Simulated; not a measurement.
**Molecular dynamics of CH7FSi**

Input file:

```yaml
crystal:
  periodic: [false, false, false]
  atoms:
    - { symbol: Si, position_ang: [-0.246557, 0.104922, 0.035437] }
    - { symbol: C, position_ang: [-0.036286, -0.001175, 2.177944] }
    - { symbol: H, position_ang: [-0.698431, -0.032605, 3.06137] }
    - { symbol: H, position_ang: [0.565947, -0.911278, 2.220049] }
    - { symbol: H, position_ang: [0.596864, 0.879195, 2.306471] }
    - { symbol: H, position_ang: [1.255889, 0.083517, 0.030924] }
    - { symbol: H, position_ang: [-0.533376, 1.413435, -0.599802] }
    - { symbol: H, position_ang: [-0.570251, -1.129504, -0.719184] }
    - { symbol: F, position_ang: [-2.070131, 0.098821, 0.729236] }
    - { symbol: H, position_ang: [-1.252869, 0.04697, 1.580757] }
basis:
  gaussian: { orbitals: "6-31G*" }
hamiltonian:
  xc: b3lyp
md:
  timestep: 0.5
  n_steps: 200
  ensemble: nve
  temperature: 300.0
  initial_velocities: maxwell_boltzmann
  seed: 11520
```

Command:

```bash
$ dft run input.yaml --threads 1 --pin off --max-ram 2048MiB --backend cpu --events-out ev --progress --plain --runs-dir out
```

It starts at the highest image of a converged band. Of that band: Neighbouring images differ by up to 1.9 eV, so the band resolves the path poorly. A vibrational analysis at the climbing image gives one clearly imaginary mode, 1121i cm⁻¹: a first-order saddle point.

Output, in part (one step line in 3, the closing report, with atoms numbered from 0):

```
md step     0: t =     0.00 fs  T =   300.0 K  F+E_penalty+E_count = -11743.91117897 eV  E_kin = 0.310224 eV  conserved = -11743.60095498 eV  (23 SCF iters)
md step     3: t =     1.50 fs  T =   259.7 K  F+E_penalty+E_count = -11743.86904580 eV  E_kin = 0.268552 eV  conserved = -11743.60049375 eV  (24 SCF iters)
md step     6: t =     3.00 fs  T =   195.6 K  F+E_penalty+E_count = -11743.80232826 eV  E_kin = 0.202311 eV  conserved = -11743.60001723 eV  (24 SCF iters)
md step     9: t =     4.50 fs  T =   160.9 K  F+E_penalty+E_count = -11743.76688072 eV  E_kin = 0.166427 eV  conserved = -11743.60045348 eV  (24 SCF iters)
md step    12: t =     6.00 fs  T =   117.4 K  F+E_penalty+E_count = -11743.72170063 eV  E_kin = 0.121369 eV  conserved = -11743.60033118 eV  (25 SCF iters)
md step    15: t =     7.50 fs  T =    77.0 K  F+E_penalty+E_count = -11743.67943416 eV  E_kin = 0.079603 eV  conserved = -11743.59983118 eV  (25 SCF iters)
md step    18: t =     9.00 fs  T =    96.5 K  F+E_penalty+E_count = -11743.69972629 eV  E_kin = 0.099833 eV  conserved = -11743.59989301 eV  (22 SCF iters)
md step    21: t =    10.50 fs  T =   168.1 K  F+E_penalty+E_count = -11743.77430754 eV  E_kin = 0.173857 eV  conserved = -11743.60045100 eV  (25 SCF iters)
md step    24: t =    12.00 fs  T =   230.3 K  F+E_penalty+E_count = -11743.83852241 eV  E_kin = 0.238115 eV  conserved = -11743.60040710 eV  (25 SCF iters)
md step    27: t =    13.50 fs  T =   289.5 K  F+E_penalty+E_count = -11743.89928318 eV  E_kin = 0.299324 eV  conserved = -11743.59995891 eV  (22 SCF iters)
md step    30: t =    15.00 fs  T =   388.1 K  F+E_penalty+E_count = -11744.00176224 eV  E_kin = 0.401297 eV  conserved = -11743.60046531 eV  (24 SCF iters)
md step    33: t =    16.50 fs  T =   475.2 K  F+E_penalty+E_count = -11744.09210441 eV  E_kin = 0.491379 eV  conserved = -11743.60072568 eV  (24 SCF iters)
md step    36: t =    18.00 fs  T =   522.3 K  F+E_penalty+E_count = -11744.14029091 eV  E_kin = 0.540087 eV  conserved = -11743.60020381 eV  (23 SCF iters)
md step    39: t =    19.50 fs  T =   590.0 K  F+E_penalty+E_count = -11744.21014801 eV  E_kin = 0.610156 eV  conserved = -11743.59999251 eV  (24 SCF iters)
md step    42: t =    21.00 fs  T =   702.6 K  F+E_penalty+E_count = -11744.32708570 eV  E_kin = 0.726497 eV  conserved = -11743.60058828 eV  (24 SCF iters)
md step    45: t =    22.50 fs  T =   793.9 K  F+E_penalty+E_count = -11744.42179758 eV  E_kin = 0.821004 eV  conserved = -11743.60079318 eV  (24 SCF iters)
md step    48: t =    24.00 fs  T =   837.9 K  F+E_penalty+E_count = -11744.46678607 eV  E_kin = 0.866471 eV  conserved = -11743.60031474 eV  (24 SCF iters)
md step    51: t =    25.50 fs  T =   881.0 K  F+E_penalty+E_count = -11744.51133793 eV  E_kin = 0.911017 eV  conserved = -11743.60032134 eV  (24 SCF iters)
md step    54: t =    27.00 fs  T =   927.7 K  F+E_penalty+E_count = -11744.55967229 eV  E_kin = 0.959315 eV  conserved = -11743.60035771 eV  (24 SCF iters)
md step    57: t =    28.50 fs  T =   979.1 K  F+E_penalty+E_count = -11744.61259064 eV  E_kin = 1.012513 eV  conserved = -11743.60007749 eV  (24 SCF iters)
md step    60: t =    30.00 fs  T =  1058.9 K  F+E_penalty+E_count = -11744.69529791 eV  E_kin = 1.094940 eV  conserved = -11743.60035777 eV  (24 SCF iters)
md step    63: t =    31.50 fs  T =  1144.9 K  F+E_penalty+E_count = -11744.78430722 eV  E_kin = 1.183957 eV  conserved = -11743.60034990 eV  (24 SCF iters)
md step    66: t =    33.00 fs  T =  1235.0 K  F+E_penalty+E_count = -11744.87756909 eV  E_kin = 1.277113 eV  conserved = -11743.60045591 eV  (24 SCF iters)
md step    69: t =    34.50 fs  T =  1316.9 K  F+E_penalty+E_count = -11744.96238289 eV  E_kin = 1.361785 eV  conserved = -11743.60059810 eV  (24 SCF iters)
md step    72: t =    36.00 fs  T =  1373.3 K  F+E_penalty+E_count = -11745.02049941 eV  E_kin = 1.420112 eV  conserved = -11743.60038732 eV  (24 SCF iters)
md step    75: t =    37.50 fs  T =  1413.6 K  F+E_penalty+E_count = -11745.06240655 eV  E_kin = 1.461737 eV  conserved = -11743.60066970 eV  (24 SCF iters)
md step    78: t =    39.00 fs  T =  1411.5 K  F+E_penalty+E_count = -11745.06014296 eV  E_kin = 1.459558 eV  conserved = -11743.60058504 eV  (24 SCF iters)
md step    81: t =    40.50 fs  T =  1387.1 K  F+E_penalty+E_count = -11745.03437006 eV  E_kin = 1.434398 eV  conserved = -11743.59997181 eV  (24 SCF iters)
md step    84: t =    42.00 fs  T =  1409.1 K  F+E_penalty+E_count = -11745.05738085 eV  E_kin = 1.457095 eV  conserved = -11743.60028618 eV  (24 SCF iters)
md step    87: t =    43.50 fs  T =  1444.1 K  F+E_penalty+E_count = -11745.09390439 eV  E_kin = 1.493278 eV  conserved = -11743.60062596 eV  (24 SCF iters)
md step    90: t =    45.00 fs  T =  1455.7 K  F+E_penalty+E_count = -11745.10524673 eV  E_kin = 1.505290 eV  conserved = -11743.59995670 eV  (21 SCF iters)
md step    93: t =    46.50 fs  T =  1499.5 K  F+E_penalty+E_count = -11745.15092770 eV  E_kin = 1.550619 eV  conserved = -11743.60030886 eV  (23 SCF iters)
md step    96: t =    48.00 fs  T =  1548.9 K  F+E_penalty+E_count = -11745.20229879 eV  E_kin = 1.601710 eV  conserved = -11743.60058875 eV  (22 SCF iters)
md step    99: t =    49.50 fs  T =  1576.8 K  F+E_penalty+E_count = -11745.23084120 eV  E_kin = 1.630566 eV  conserved = -11743.60027560 eV  (24 SCF iters)
md step   102: t =    51.00 fs  T =  1612.4 K  F+E_penalty+E_count = -11745.26780413 eV  E_kin = 1.667344 eV  conserved = -11743.60046058 eV  (22 SCF iters)
md step   105: t =    52.50 fs  T =  1635.0 K  F+E_penalty+E_count = -11745.29122086 eV  E_kin = 1.690697 eV  conserved = -11743.60052415 eV  (23 SCF iters)
md step   108: t =    54.00 fs  T =  1630.6 K  F+E_penalty+E_count = -11745.28651057 eV  E_kin = 1.686146 eV  conserved = -11743.60036495 eV  (23 SCF iters)
md step   111: t =    55.50 fs  T =  1611.5 K  F+E_penalty+E_count = -11745.26678693 eV  E_kin = 1.666371 eV  conserved = -11743.60041593 eV  (23 SCF iters)
md step   114: t =    57.00 fs  T =  1585.5 K  F+E_penalty+E_count = -11745.23970242 eV  E_kin = 1.639504 eV  conserved = -11743.60019804 eV  (23 SCF iters)
md step   117: t =    58.50 fs  T =  1576.0 K  F+E_penalty+E_count = -11745.23015046 eV  E_kin = 1.629684 eV  conserved = -11743.60046663 eV  (23 SCF iters)
md step   120: t =    60.00 fs  T =  1554.7 K  F+E_penalty+E_count = -11745.20825248 eV  E_kin = 1.607690 eV  conserved = -11743.60056226 eV  (23 SCF iters)
md step   123: t =    61.50 fs  T =  1511.5 K  F+E_penalty+E_count = -11745.16291424 eV  E_kin = 1.562995 eV  conserved = -11743.59991884 eV  (23 SCF iters)
md step   126: t =    63.00 fs  T =  1504.8 K  F+E_penalty+E_count = -11745.15621431 eV  E_kin = 1.556050 eV  conserved = -11743.60016427 eV  (22 SCF iters)
md step   129: t =    64.50 fs  T =  1513.7 K  F+E_penalty+E_count = -11745.16584976 eV  E_kin = 1.565285 eV  conserved = -11743.60056526 eV  (23 SCF iters)
md step   132: t =    66.00 fs  T =  1505.5 K  F+E_penalty+E_count = -11745.15684596 eV  E_kin = 1.556777 eV  conserved = -11743.60006908 eV  (23 SCF iters)
md step   135: t =    67.50 fs  T =  1532.0 K  F+E_penalty+E_count = -11745.18442169 eV  E_kin = 1.584207 eV  conserved = -11743.60021481 eV  (23 SCF iters)
md step   138: t =    69.00 fs  T =  1575.4 K  F+E_penalty+E_count = -11745.22976922 eV  E_kin = 1.629110 eV  conserved = -11743.60065885 eV  (24 SCF iters)
md step   141: t =    70.50 fs  T =  1585.0 K  F+E_penalty+E_count = -11745.23927544 eV  E_kin = 1.639024 eV  conserved = -11743.60025184 eV  (23 SCF iters)
md step   144: t =    72.00 fs  T =  1587.3 K  F+E_penalty+E_count = -11745.24187558 eV  E_kin = 1.641438 eV  conserved = -11743.60043801 eV  (22 SCF iters)
md step   147: t =    73.50 fs  T =  1576.1 K  F+E_penalty+E_count = -11745.23026573 eV  E_kin = 1.629817 eV  conserved = -11743.60044906 eV  (24 SCF iters)
md step   150: t =    75.00 fs  T =  1554.7 K  F+E_penalty+E_count = -11745.20806526 eV  E_kin = 1.607703 eV  conserved = -11743.60036260 eV  (23 SCF iters)
md step   153: t =    76.50 fs  T =  1535.8 K  F+E_penalty+E_count = -11745.18846038 eV  E_kin = 1.588101 eV  conserved = -11743.60035927 eV  (24 SCF iters)
md step   156: t =    78.00 fs  T =  1520.8 K  F+E_penalty+E_count = -11745.17267406 eV  E_kin = 1.572609 eV  conserved = -11743.60006545 eV  (24 SCF iters)
md step   159: t =    79.50 fs  T =  1530.3 K  F+E_penalty+E_count = -11745.18269999 eV  E_kin = 1.582419 eV  conserved = -11743.60028088 eV  (22 SCF iters)
md step   162: t =    81.00 fs  T =  1536.6 K  F+E_penalty+E_count = -11745.18958913 eV  E_kin = 1.588963 eV  conserved = -11743.60062640 eV  (23 SCF iters)
md step   165: t =    82.50 fs  T =  1514.7 K  F+E_penalty+E_count = -11745.16647193 eV  E_kin = 1.566355 eV  conserved = -11743.60011695 eV  (22 SCF iters)
md step   168: t =    84.00 fs  T =  1521.2 K  F+E_penalty+E_count = -11745.17329034 eV  E_kin = 1.573090 eV  conserved = -11743.60020001 eV  (22 SCF iters)
md step   171: t =    85.50 fs  T =  1547.8 K  F+E_penalty+E_count = -11745.20124059 eV  E_kin = 1.600568 eV  conserved = -11743.60067276 eV  (22 SCF iters)
md step   174: t =    87.00 fs  T =  1542.5 K  F+E_penalty+E_count = -11745.19527526 eV  E_kin = 1.595088 eV  conserved = -11743.60018740 eV  (21 SCF iters)
md step   177: t =    88.50 fs  T =  1541.2 K  F+E_penalty+E_count = -11745.19405142 eV  E_kin = 1.593768 eV  conserved = -11743.60028377 eV  (21 SCF iters)
md step   180: t =    90.00 fs  T =  1537.9 K  F+E_penalty+E_count = -11745.19103868 eV  E_kin = 1.590358 eV  conserved = -11743.60068067 eV  (22 SCF iters)
md step   183: t =    91.50 fs  T =  1503.6 K  F+E_penalty+E_count = -11745.15505054 eV  E_kin = 1.554823 eV  conserved = -11743.60022768 eV  (23 SCF iters)
md step   186: t =    93.00 fs  T =  1487.8 K  F+E_penalty+E_count = -11745.13866943 eV  E_kin = 1.538474 eV  conserved = -11743.60019522 eV  (22 SCF iters)
md step   189: t =    94.50 fs  T =  1494.2 K  F+E_penalty+E_count = -11745.14557816 eV  E_kin = 1.545111 eV  conserved = -11743.60046753 eV  (22 SCF iters)
md step   192: t =    96.00 fs  T =  1488.1 K  F+E_penalty+E_count = -11745.13914524 eV  E_kin = 1.538822 eV  conserved = -11743.60032315 eV  (23 SCF iters)
md step   195: t =    97.50 fs  T =  1470.3 K  F+E_penalty+E_count = -11745.12090205 eV  E_kin = 1.520440 eV  conserved = -11743.60046222 eV  (23 SCF iters)
md step   198: t =    99.00 fs  T =  1442.2 K  F+E_penalty+E_count = -11745.09140158 eV  E_kin = 1.491310 eV  conserved = -11743.60009171 eV  (22 SCF iters)
md step   200: t =   100.00 fs  T =  1440.4 K  F+E_penalty+E_count = -11745.08947414 eV  E_kin = 1.489441 eV  conserved = -11743.60003281 eV  (23 SCF iters)
Total energy: -11745.08969542 eV, -431.6240851989 hartree
Atom 0 at     0.753314     0.096984     0.078025 Å, force     0.369762    -0.447705    -1.367141 eV/Å
Atom 1 at     1.027186    -0.024422     1.913999 Å, force    -0.641819    -0.289657    -0.308734 eV/Å
Atom 2 at     0.000282    -0.055949     2.238654 Å, force    -0.672174    -0.147586     0.720861 eV/Å
Atom 3 at     1.481490    -0.983094     2.204696 Å, force     0.228337     0.482816     0.101771 eV/Å
Atom 4 at     1.435816     0.874670     2.364156 Å, force     0.587386    -0.078338     0.121999 eV/Å
Atom 5 at     2.017340    -0.100200    -0.712342 Å, force    -0.189349     0.027281     0.117557 eV/Å
Atom 6 at     0.173345     1.380147    -0.382587 Å, force    -0.034693     0.259963     0.219713 eV/Å
Atom 7 at    -0.237785    -0.934321    -0.446067 Å, force     0.338225     0.198143     0.409645 eV/Å
Atom 8 at    -4.327023     0.133224     0.947054 Å, force     1.271650    -0.171547    -0.713621 eV/Å
Atom 9 at    -3.500153     0.018227     0.467220 Å, force    -1.257324     0.166631     0.697949 eV/Å
Dipole moment:     0.366053    -0.039792     0.051963 e Å
```

All steps were run. The conserved energy stayed within 0.12 meV per atom of its start (net change 0.092 meV per atom), so the integration is sound. The kinetic energy rose, since the run started high on the potential surface and went downhill. It ends in pieces (CH6Si + FH), so much of that is their flight and rotation, not heat. A run of 0.1 ps of so small a system gives no equilibrium averages. The orbitals stay closed-shell, which can raise the energy where a bond breaks towards radicals; this wasn't checked here.

Between its relaxed ends the band would form Si1–F9, C2–H10 and break Si1–C2, F9–H10. These pairs go: Si1–F9 1.95 → 5.15 Å, C2–H10 1.36 → 4.75 Å, Si1–C2 2.16 → 1.86 Å, F9–H10 1.18 → 0.96 Å. In the last frame they stand as before the step (other bonds may differ from the relaxed reactants and products). It ends as CH6Si + FH. Pairs count as bonded within 1.25 times the sum of covalent radii (0.12 Å more for H–H).

Last frame:

```xyz
10
Properties=species:S:1:pos:R:3
Si 0.753 0.097 0.078
C 1.027 -0.024 1.914
H 0.000 -0.056 2.239
H 1.482 -0.983 2.205
H 1.436 0.875 2.364
H 2.017 -0.100 -0.712
H 0.173 1.380 -0.383
H -0.238 -0.934 -0.446
F -4.327 0.133 0.947
H -3.500 0.018 0.467
```

The run took 6.7 min on 1 thread of Arm Neoverse V2, on a shared host, peak memory 0.11 GiB.
